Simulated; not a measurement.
Basis-set extrapolation for C$_{2}$H$_{2}$S$_{2}$, SMILES `S=C1CS1` (PBE0-D4/def2-TZVP geometry, frozen core, the Gaussian-basis code of the program). Multiplicity 1, RHF reference.

```csv
,def2-TZVPP,def2-QZVPP
HF,-871.953165,-871.978628
MP2 correlation,-0.664411,-0.714620
CCSD(T) correlation,-0.732741,not run
```

Energies in hartree. Use E(X) = E(∞) + A·exp(−7.88·√X) for Hartree–Fock and E(X) = E(∞) + B·X^(−2.97) for correlation, with X = 3 and 4, and add CCSD(T) minus MP2 of the smaller set to the MP2 limit.

**Question.** What is the CCSD(T) energy at the basis-set limit?

**Answer.** HF limit: -871.978628 + (-0.025463) × 0.13774 = -871.98214. MP2 limit: -0.714620 + (-0.050209) × 0.74074 = -0.75181. Higher-order term: -0.732741 − (-0.664411) = -0.06833. Total: -872.80228 hartree, 73.0 kcal/mol below CCSD(T)/def2-TZVPP.

Wall times of runs on this molecule (6 atoms): PBE0-D4/def2-TZVPP single point, 2.4 s; PBE0-D4/def2-TZVP vibrational analysis, 63 s. They ran on 2 threads of Arm Neoverse V2. The hosts were shared, so the times are rough. The program was a development build.
